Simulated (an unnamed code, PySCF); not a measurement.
System: AlH (charge 0, singlet). SMILES: [AlH]
Geometry: optimised at B3LYP-D3(BJ)/def2-TZVP (unnamed code).
Unstable Hartree-Fock reference: [AlH] (AlH).

Quantity: enthalpy of formation at 298 K (from the atomisation energy, B3LYP-D3(BJ)/def2-TZVP harmonic zero-point and thermal terms from PySCF, and the atoms' enthalpies of formation in the G2/97 table; no spin-orbit terms, and no core term in the frozen-core levels), in kJ/mol. Valence correlation only, unless marked. UHF or UKS for open shells. No spin-orbit coupling. No relativistic terms. The coupled-cluster limit lacks core correlation, which all-electron functionals hold. CBS(X,Y): correlation extrapolated as X^-3; Hartree-Fock from the larger set (for Q and 5 zeta extrapolated as (X+1)exp(-9√X)).

| level | program | enthalpy of formation at 298 K (kJ/mol) |
|---|---|---|
| HF/aug-cc-pV(T+d)Z | unnamed code | 334.0 |
| PBE-D4/def2-TZVPD | unnamed code + dftd4 | 261.6 |
| r2SCAN-D3(BJ)/def2-TZVPD | unnamed code + dftd3 | 261.3 |
| TPSSh/def2-TZVPD | PySCF | 243.0 |
| wB97X/def2-TZVPD | unnamed code | 248.1 |
| RI-MP2/def2-TZVPPD | unnamed code | 263.6 |
| RI-MP2/CBS(def2-TZVPP,def2-QZVPP) | unnamed code | 257.1 |

Problem. Estimate the value at CCSD(T)/CBS(cc-pV(Q+d)Z,cc-pV(5+d)Z) as computed with the unnamed code.

Solution. 244.9 kJ/mol
